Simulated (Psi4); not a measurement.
**UB3LYP/6-31G(d) (spherical functions) run of CH4BS (SMILES [BH]SC)**

Aim: the energy change on altering one bond length of CH4BS at UB3LYP/6-31G* (spherical functions), from 2 runs. 

The calculation is run with Psi4 1.11.

### Step 1. The system as given

The species is CH4BS (7 atoms), meant as a doublet with charge 0. SMILES: `[BH]SC`. The coordinates come from a GFN2-xTB relaxation. This is one conformer, not always the lowest.

Bond lengths: B1–S2 1.700 Å, S2–C3 1.866 Å, B1–H4 1.157 Å, C3–H5 1.084 Å, C3–H6 1.084 Å, C3–H7 1.084 Å. Angles: B1–S2–C3 105.5°, S2–B1–H4 128.1°, S2–C3–H5 108.9°, S2–C3–H6 109.2°, S2–C3–H7 106.8°, H5–C3–H6 110.8°, H5–C3–H7 110.4°, H6–C3–H7 110.6°.

### Step 2. Energy and gradient at UB3LYP/6-31G(d) (spherical functions)

File job.json:

```json
{
 "schema_name": "qcschema_input",
 "schema_version": 1,
 "molecule": {
  "schema_name": "qcschema_molecule",
  "schema_version": 2,
  "symbols": ["B", "S", "C", "H", "H", "H", "H"],
  "geometry": [-3.22107597, -0.69989786, -0.61882861, -0.53021936, -1.79877361, 0.74819926, 1.89046312, 0.70826935, 0.21510752, -5.17681023, -1.67100922, -0.72179979, 2.29898411, 0.82012224, -1.7898541, 1.17442699, 2.49538335, 0.91373927, 3.56421244, 0.14590575, 1.25343644],
  "molecular_charge": 0,
  "molecular_multiplicity": 2,
  "fix_symmetry": "c1",
  "fix_com": true,
  "fix_orientation": true
 },
 "driver": "gradient",
 "model": {
  "method": "b3lyp",
  "basis": "6-31G*"
 },
 "keywords": {
  "reference": "uks",
  "puream": true,
  "e_convergence": 1e-09,
  "d_convergence": 1e-08,
  "scf_type": "pk",
  "dft_radial_points": 99,
  "dft_spherical_points": 590,
  "maxiter": 200,
  "scf_properties": ["WIBERG_LOWDIN_INDICES", "DIPOLE", "LOWDIN_CHARGES"]
 }
}
```

Run with:

```bash
$ psi4 --qcschema job.json -n 1 --memory 1600MB
```

stdout, shortened:

```text
[...]
  Running in c1 symmetry.
[...]
  Nuclear repulsion =   87.016693282708445
[...]
  Multiplicity = 2
[...]
  Nalpha       = 16
  Nbeta        = 15
[...]
    Number of basis functions: 54
[...]
   @UKS iter   1:  -463.34132619306871   -3.18911e-01   9.31168e-03 ADIIS/DIIS
[...]
   @UKS iter  13:  -463.49188284286265   -1.59162e-12   4.13416e-09 DIIS
[...]
   @S^2 Observed:                7.539917378E-01
[...]
    Orbital Energies [Eh]
    ---------------------
    Alpha Occupied:
       1A    -88.871510     2A    -10.212133     3A     -7.949608
       4A     -6.766601     5A     -5.912325     6A     -5.908479
       7A     -5.906682     8A     -0.790751     9A     -0.669846
      10A     -0.482220    11A     -0.441488    12A     -0.440049
      13A     -0.376578    14A     -0.343400    15A     -0.282464
      16A     -0.189299
    Alpha Virtual:
      17A     -0.036859    18A      0.040575    19A      0.105735
      20A      0.137387    21A      0.144017    22A      0.158026
      23A      0.213351    24A      0.322428    25A      0.361250
[...]
  @UKS Final Energy:  -463.49188284286265
   => Energetics <=
    Nuclear Repulsion Energy =             87.0166932827084452
    One-Electron Energy =                -809.0617381466461211
    Two-Electron Energy =                 288.1453942104412249
    DFT Exchange-Correlation Energy =     -29.5922321893662854
    Empirical Dispersion Energy =           0.0000000000000000
    VV10 Nonlocal Energy =                  0.0000000000000000
    Total Energy =                       -463.4918828428626512
[...]
 Multipole Moments:
 ------------------------------------------------------------------------------------
     Multipole            Electronic (a.u.)      Nuclear  (a.u.)        Total (a.u.)
 ------------------------------------------------------------------------------------
 L = 1.  Multiply by 2.5417464519 to convert [e a0] to [Debye]
 Dipole X            :         11.9035073          -11.3852976            0.5182097
 Dipole Y            :         26.5781427          -26.2398488            0.3382939
 Dipole Z            :         -9.8407255            9.8232121           -0.0175135
 Magnitude           :                                                    0.6191048
[...]
  -Total Gradient:
     Atom            X                  Y                   Z
    ------   -----------------  -----------------  -----------------
       1        0.004152238080    -0.015040113879     0.008704533549
       2       -0.019747733326     0.006122647982    -0.009200047841
       3        0.006596357111     0.005878763520    -0.000299766454
       4        0.014743079583     0.007610443125     0.000707298344
       5       -0.001593907765    -0.001143564405     0.003972290257
       6        0.000667461549    -0.004296490696    -0.001231851052
       7       -0.004817317936     0.000863127914    -0.002649752576
[...]
```

The result, in JSON:

```text
{
 "driver": "gradient",
 "model": {
  "method": "b3lyp",
  "basis": "6-31G*"
 },
 "success": true,
 "return_result": [0.004152238079630194, -0.015040113879392442, 0.008704533548959462, -0.019747733325811312, 0.0061226479817690915, -0.00920004784128614, 0.006596357111088559, 0.005878763519980214, -0.0002997664543683779, 0.014743079583342894, 0.007610443125427788, 0.0007072983443698168, -0.0015939077653280287, -0.0011435644048414916, 0.003972290257043931, 0.0006674615486834956, -0.004296490695710892, -0.0012318510523232212, -0.004817317936346127, 0.0008631279142876994, -0.0026497525759203583],
 "properties": {
  "calcinfo_nbasis": 54,
  "calcinfo_nmo": 54,
  "calcinfo_nalpha": 16,
  "calcinfo_nbeta": 15,
  "calcinfo_natom": 7,
  "nuclear_repulsion_energy": 87.01669328270845,
  "return_energy": -463.49188284286265,
  "return_gradient": [0.004152238079630194, -0.015040113879392442, 0.008704533548959462, -0.019747733325811312, 0.0061226479817690915, -0.00920004784128614, 0.006596357111088559, 0.005878763519980214, -0.0002997664543683779, 0.014743079583342894, 0.007610443125427788, 0.0007072983443698168, -0.0015939077653280287, -0.0011435644048414916, 0.003972290257043931, 0.0006674615486834956, -0.004296490695710892, -0.0012318510523232212, -0.004817317936346127, 0.0008631279142876994, -0.0026497525759203583],
  "scf_one_electron_energy": -809.0617381466461,
  "scf_two_electron_energy": 288.1453942104412,
  "scf_xc_energy": -29.592232189366285,
  "scf_dipole_moment": [0.5182096720859715, 0.33829388793155957, -0.017513454426291375],
  "scf_total_energy": -463.49188284286265,
  "scf_total_gradient": [0.004152238079630194, -0.015040113879392442, 0.008704533548959462, -0.019747733325811312, 0.0061226479817690915, -0.00920004784128614, 0.006596357111088559, 0.005878763519980214, -0.0002997664543683779, 0.014743079583342894, 0.007610443125427788, 0.0007072983443698168, -0.0015939077653280287, -0.0011435644048414916, 0.003972290257043931, 0.0006674615486834956, -0.004296490695710892, -0.0012318510523232212, -0.004817317936346127, 0.0008631279142876994, -0.0026497525759203583],
  "scf_iterations": 13
 }
}
```

It took 14 s on 1 thread of Intel Xeon 6975P-C (Granite Rapids), shared host; peak memory 0.78 GiB.

### Step 3. The distorted shape: a single-point energy at UB3LYP/6-31G(d) (spherical functions)

File run_ase.py:

```python
import numpy as np
from ase.calculators.psi4 import Psi4
from ase import Atoms

mol = Atoms(['B', 'S', 'C', 'H', 'H', 'H', 'H'], positions=[
    [-1.918127, -0.283138, -0.435988],
    [-0.280580, -0.951870, 0.395930],
    [1.000390, 0.374800, 0.113830],
    [-2.953057, -0.797028, -0.490478],
    [1.216570, 0.433990, -0.947150],
    [0.621480, 1.320500, 0.483530],
    [1.886100, 0.077210, 0.663290],
])
calc = Psi4(atoms=mol, method='b3lyp', basis='6-31G*', memory='1600MB', num_threads=1, charge=0, multiplicity=2, label='ch4bs', reference='uks')
calc.psi4.set_options({'puream': True, 'e_convergence': 1e-09, 'd_convergence': 1e-08, 'scf_type': 'pk', 'dft_radial_points': 99, 'dft_spherical_points': 590, 'maxiter': 200})
mol.calc = calc

print(f'energy: {mol.get_potential_energy():.6f} eV')
```

Run with:

```bash
$ python run_ase.py
```

ch4bs.dat, shortened:

```text
[...]
  Running in c1 symmetry.
[...]
  Nuclear repulsion =   82.941326744877088
[...]
  Multiplicity = 2
[...]
  Nalpha       = 16
  Nbeta        = 15
[...]
    Number of basis functions: 54
[...]
   @UKS iter   1:  -463.34169481780077   -5.25820e-01   9.07084e-03 ADIIS/DIIS
[...]
   @UKS iter  13:  -463.47822359273198   -2.84217e-13   4.26133e-09 DIIS
[...]
   @S^2 Observed:                7.534952879E-01
[...]
    Orbital Energies [Eh]
    ---------------------
    Alpha Occupied:
       1A    -88.870591     2A    -10.211180     3A     -7.945017
       4A     -6.802096     5A     -5.908249     6A     -5.904940
       7A     -5.901347     8A     -0.774491     9A     -0.647362
      10A     -0.486564    11A     -0.439620    12A     -0.437269
      13A     -0.373116    14A     -0.328467    15A     -0.260245
      16A     -0.203197
    Alpha Virtual:
      17A     -0.059079    18A      0.039859    19A      0.067886
      20A      0.120743    21A      0.143006    22A      0.156425
      23A      0.204763    24A      0.348664    25A      0.368127
[...]
  @UKS Final Energy:  -463.47822359273198
   => Energetics <=
    Nuclear Repulsion Energy =             82.9413267448770881
    One-Electron Energy =                -801.0340738724769380
    Two-Electron Energy =                 284.1444644815221636
    DFT Exchange-Correlation Energy =     -29.5299409466542642
    Empirical Dispersion Energy =           0.0000000000000000
    VV10 Nonlocal Energy =                  0.0000000000000000
    Total Energy =                       -463.4782235927319789
[...]
 Multipole Moments:
 ------------------------------------------------------------------------------------
     Multipole            Electronic (a.u.)      Nuclear  (a.u.)        Total (a.u.)
 ------------------------------------------------------------------------------------
 L = 1.  Multiply by 2.5417464519 to convert [e a0] to [Debye]
 Dipole X            :         -3.0526024            3.3724681            0.3198657
 Dipole Y            :         -2.1568170            2.5546076            0.3977906
 Dipole Z            :          0.1671806           -0.2735995           -0.1064189
 Magnitude           :                                                    0.5214177
[...]
```

On the terminal:

```text
energy: -12611.884856 eV
```

It took 12 s on 1 thread of Intel Xeon 6975P-C (Granite Rapids), shared host; peak memory 0.78 GiB.

### Step 4. Summary of results

At UB3LYP/6-31G* (spherical functions):

| quantity | value |
| --- | --- |
| first shape: total energy | -463.49188 Eh |
| first shape: dipole moment | 1.57 D |
| first shape: HOMO energy (highest over α and β) | -5.15 eV |
| first shape: LUMO energy (lowest over α and β) | -1.55 eV |
| first shape: ⟨S²⟩ | 0.754 |
| first shape: largest force on an atom | 1.164 eV/Å |
| distorted shape: total energy | -463.47822 Eh |
| distorted shape: dipole moment | 1.33 D |
| distorted shape: HOMO energy (highest over α and β) | -5.53 eV |
| distorted shape: LUMO energy (lowest over α and β) | -1.72 eV |
| distorted shape: ⟨S²⟩ | 0.753 |
| energy change with the B1–S2 bond stretched from 1.700 to 1.955 Å | 0.372 eV |

**Reading.** With the B1–S2 bond stretched from 1.700 to 1.955 Å the energy rises by 0.37 eV (8.6 kcal/mol). The first shape isn't relaxed at this level, so the change isn't measured from a minimum. The largest force (first shape) is 1.16 eV/Å: the shape isn't a stationary point for this species at this level.
